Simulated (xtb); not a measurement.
xtb input:

```bash
xtb mol.xyz --gfn 2 --sp --chrg 1 --uhf 1
```
mol.xyz:
```
3

O     -0.00243054     0.00011527     0.11558805
H      0.00282272     0.82504889    -0.46332048
H      0.01662162    -0.82597103    -0.46138388
```

Problem. Predict the final energy.

Solution. -4.40243 Eh (GFN2-xTB).
